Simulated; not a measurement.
**SiH3 (silyl radical) at 6 levels**

Aim: a comparison of 6 runs (UB2PLYP/3-21G, UPBE/3-21G, USVWN5/3-21G, UCCSDT/3-21G, UCCSDT/6-31G*, UCCSD/3-21G) of SiH3 (silyl radical). 

The results are computed with an electronic-structure code.

53 further runs of the same task are left out: 53 set aside as unsound or not needed.

## (1) The molecule

SiH3 has 4 atoms, charge 0, and is taken as a doublet. As SMILES, `[SiH3]`. The H2–Si1 distance was set to 3.715 Å, away from the relaxed value. At this shape a bond of the SMILES string is far longer than usual.

Bond lengths: Si1–H3 1.486 Å, Si1–H4 1.486 Å. Angles: H3–Si1–H4 111.2°.

## (2) The energy at UB2PLYP/3-21G (run 1)

in.yaml reads:

```yaml
crystal:
  periodic: [false, false, false]
  atoms:
    - {symbol: Si, position_ang: [-0.104273, -1.065196, -2.095917]}
    - {symbol: H, position_ang: [0.559150, 0.665300, 1.123900]}
    - {symbol: H, position_ang: [-0.622093, -2.439946, -1.871757]}
    - {symbol: H, position_ang: [-1.026943, -0.275046, -2.951877]}
basis:
  gaussian: {orbitals: 3-21G.json}
magnetization: {spin_polarized: true, initial_magnetization: 1}
hamiltonian: {xc: {name: B2PLYP}}
correlation: {frozen_orbitals: {H: 0, Si: 5}}
accuracy: high
```

The basis set 3-21G is read from a file made from the Basis Set Exchange's data (not shown).

Launch:

```
dft run in.yaml --threads 1 --pin off --max-ram 3480MiB --events-out events.jsonl --progress --plain --runs-dir runs
```

The program printed:

```text
Warning: RAYON_NUM_THREADS=1 ignored (pool sized by the plan → 1); use --threads N
Functional definition: B2PLYP
  name "B2PLYP"
  parameter a = 0.53
  parameter c = 0.27
  exchange = (1 - a)*b88_x + a*exact_x
  correlation = (1 - c)*lyp_c + c*(mp2_os + mp2_ss)
362 factors; integrals over basis functions are off by at most 3.2e-9 eV
mean field evaluation 1: about -7873.9008 eV, gradient 4.7e0 eV
mean field evaluation 2: about -7873.8968 eV, gradient 4.6e0 eV
mean field evaluation 4: about -7874.7076 eV, gradient 9.3e-1 eV
mean field evaluation 8: about -7874.7489 eV, gradient 2.6e-1 eV
mean field evaluation 16: about -7874.8155 eV, gradient 1.5e-2 eV
mean field evaluation 32: about -7874.4555 eV, gradient 1.8e-8 eV
mean field -7874.81553078 eV, -289.3941330145 hartree, gradient 1.5e-8 eV, S^2 1.151511; 6 other end points of the search recorded, 0 dependent functions left out
5 core orbitals not correlated: weight in the atoms' cores, before any rotation towards them, 1.000 or more for the frozen orbitals, at most 0.000 for the correlated occupied ones
reference -7874.81555115 eV, -289.3941337629 hartree; 4, 3 occupied and 10, 11 virtual orbitals, 362 factors
second order -1.39047650 eV of doubles, -0.00000000 eV of singles
Total energy: -7875.19097980 eV, -289.4079305115 hartree
```

Run time: 3.3 s. Hardware: 1 thread of Arm Neoverse V1, shared host; peak memory 0.11 GiB.

## (3) A single-point energy at UPBE/3-21G (run 2)

run.yaml reads:

```yaml
basis:
  gaussian:
    orbitals: 3-21G.json
crystal:
  periodic: [false, false, false]
  atoms:
    - {symbol: Si, position_ang: [-0.104273, -1.065196, -2.095917]}
    - {symbol: H, position_ang: [0.559150, 0.665300, 1.123900]}
    - {symbol: H, position_ang: [-0.622093, -2.439946, -1.871757]}
    - {symbol: H, position_ang: [-1.026943, -0.275046, -2.951877]}
magnetization:
  spin_polarized: true
  initial_magnetization: 1
hamiltonian:
  xc: {name: PBE}
accuracy: high
```

The basis set 3-21G is read from a file made from the Basis Set Exchange's data (not shown).

Launch:

```
dft run run.yaml --threads 1 --pin off --max-ram 3480MiB --events-out events.jsonl --progress --plain --runs-dir runs
```

The program printed:

```text
Warning: RAYON_NUM_THREADS=1 ignored (pool sized by the plan → 1); use --threads N
Functional definition: PBE
  name "PBE"
  parameter kappa = 0.804
  parameter beta = 0.06672455060314922
  exchange = pbe_x(kappa = kappa, mu = beta*pi^2/3)
  correlation = pbe_c(beta = beta)
362 factors; integrals over basis functions are off by at most 3.2e-9 eV
mean field evaluation 1: about -7874.2498 eV, gradient 4.9e0 eV
mean field evaluation 2: about -7874.5768 eV, gradient 2.0e0 eV
mean field evaluation 4: about -7874.6654 eV, gradient 6.5e-1 eV
mean field evaluation 8: about -7874.6993 eV, gradient 4.6e-2 eV
mean field evaluation 16: about -7874.6993 eV, gradient 1.7e-5 eV
mean field evaluation 32: about -7874.5197 eV, gradient 2.6e0 eV
mean field evaluation 64: about -7873.1624 eV, gradient 5.6e0 eV
mean field -7874.69932651 eV, -289.3898625863 hartree, gradient 7.1e-8 eV, S^2 1.152517; 7 other end points of the search recorded, 0 dependent functions left out
reference -7874.69932911 eV, -289.3898626820 hartree; 9, 8 occupied and 10, 11 virtual orbitals, 362 factors
Total energy: -7874.69932911 eV, -289.3898626820 hartree
```

Run time: 3.3 s. Hardware: 1 thread of Arm Neoverse V1, shared host; peak memory 0.11 GiB.

Runs 3 to 5 aren't shown in full; the table further down has their settings and results.

## (4) A single-point energy at UCCSD/3-21G (run 6)

molecule.yaml reads:

```yaml
crystal:
  periodic: [false, false, false]
  atoms:
    - {symbol: Si, position_ang: [-0.104273, -1.065196, -2.095917]}
    - {symbol: H, position_ang: [0.559150, 0.665300, 1.123900]}
    - {symbol: H, position_ang: [-0.622093, -2.439946, -1.871757]}
    - {symbol: H, position_ang: [-1.026943, -0.275046, -2.951877]}
basis:
  gaussian: {orbitals: 3-21G.json}
magnetization: {spin_polarized: true, initial_magnetization: 1}
correlation: {method: ccsd, frozen_orbitals: {H: 0, Si: 5}}
accuracy: high
scf: {omitted_lower_state_checks: [cluster_reference, increment]}
```

The basis set 3-21G is read from a file made from the Basis Set Exchange's data (not shown).

Launch:

```
dft run molecule.yaml --threads 1 --pin off --max-ram 3480MiB --events-out events.jsonl --progress --plain --runs-dir runs
```

The program printed:

```text
Warning: RAYON_NUM_THREADS=1 ignored (pool sized by the plan → 1); use --threads N
[... 15 lines left out ...]
5 core orbitals not correlated: weight in the atoms' cores, before any rotation towards them, 1.000 or more for the frozen orbitals, at most 0.000 for the correlated occupied ones
[... 46 lines left out ...]
Total energy: -7865.05235050 eV, -289.0353427567 hartree
Checks for a lower state left out: cluster_reference, increment
```

Wall time 0.44 s (1 thread of Arm Neoverse V1, shared host).

## (5) The series

| run | level | frozen core orbitals | energy (Eh) | ⟨S²⟩ | wall time |
| --- | --- | --- | --- | --- | --- |
| 1 | UB2PLYP/3-21G | 5 | -289.407931 | 1.152 | 3.3 s |
| 2 | UPBE/3-21G | – | -289.389863 | 1.153 | 3.3 s |
| 3 | USVWN5/3-21G | – | -288.343005 | 1.030 | 3 s |
| 4 | UCCSDT/3-21G | 5 | -289.036399 | 1.288 | 1.7 s |
| 5 | UCCSDT/6-31G* (spherical functions) | 5 | -290.581467 | 1.313 | 2.2 s |
| 6 | UCCSD/3-21G | 5 | -289.035343 | 1.288 | 0.44 s |

## (6) Results

```
                                          quantity          value
                               run 6: total energy  -289.03534 Eh
run 6: correlation energy (5 core orbitals frozen)      -56.8 mEh
          run 6: ⟨S²⟩ of the reference determinant          1.288
                              run 6: T1 diagnostic          0.091
```

Totals of different functionals can't be ranked against each other. Spin contamination of the reference: run 5 ⟨S²⟩ = 1.31, run 4 ⟨S²⟩ = 1.29, run 6 ⟨S²⟩ = 1.29, run 2 ⟨S²⟩ = 1.15, run 1 ⟨S²⟩ = 1.15, run 3 ⟨S²⟩ = 1.03. All runs together took 14 s, the longest 3.3 s.
